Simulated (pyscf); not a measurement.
H₃C–N(CH₃)–Zr(OH)(OH)–OH + H₂ → HO–ZrH(OH)–OH + H₃C–NH–CH₃, a four-centre exchange (singlet surface; N–Zr, H–H broken, H–Zr, H–N formed). Optimised with ωB97X-D3(BJ)/def2-SVP in PySCF. Energies in eV from the separated reactants.

Small-basis levels: PySCF, no dispersion term, spherical d functions. AM1 to PM7: differences of heats of formation from MOPAC, which are fitted to 298 K values and so differ in kind from electronic energies by zero-point and thermal terms. Cost: rough CPU time at the saddle relative to B3LYP/6-31G*+LANL2DZ, from one job on a shared machine.

```
level                      barrier  reaction energy        cost
----------------------  ----------  ---------------  ----------
SVWN5/6-31G*+LANL2DZ          0.56            +0.93           1
PBE/6-31G*+LANL2DZ            1.02            +0.83           2
B3LYP/6-31G*+LANL2DZ    (withheld)            +0.74           1
M06-2X/6-31G*+LANL2DZ   (withheld)            +0.89           3
PBE/def2-SVP                  0.75            +0.78           2
B3LYP/def2-SVP                0.97            +0.68           1
PM6                           1.68            +1.88           –
ωB97M-D3(BJ)/def2-TZVP  (withheld)            +0.68           –
```

Question: What belongs in the gaps?

Answer: 
- B3LYP/6-31G*+LANL2DZ, barrier: 1.25
- M06-2X/6-31G*+LANL2DZ, barrier: 1.16
- ωB97M-D3(BJ)/def2-TZVP, barrier: 1.03

Against the last row the barrier runs from -0.47 (SVWN5/6-31G*+LANL2DZ) to +0.65 eV (PM6). At SVWN5/6-31G*+LANL2DZ, PBE/def2-SVP, PM6 this geometry lies under one side, so the entry may be no barrier of that level: it is a single point on another level's saddle. ωB97M-D3(BJ)/def2-TZVP has limits of its own. On the product side the descent ends in an adduct with a N–Zr contact, 1.09 eV under the separated species and 1.22 eV under the saddle at ωB97X-D3(BJ)/def2-TZVP. What is counted as broken (N–Zr) persists as a longer contact in the product adduct; parting that adduct is a step of its own. At the saddle there is also a short H–Zr contact that neither side keeps. H₃C–NH–CH₃ lies 0.34 eV over its isomer H₃C–CH₂–NH₂ (electronic energy, ωB97M-D3(BJ)/def2-TZVP). One saddle was located; it need not be the lowest between these sides. In the def2 sets elements past Kr carry core potentials, without spin-orbit coupling.
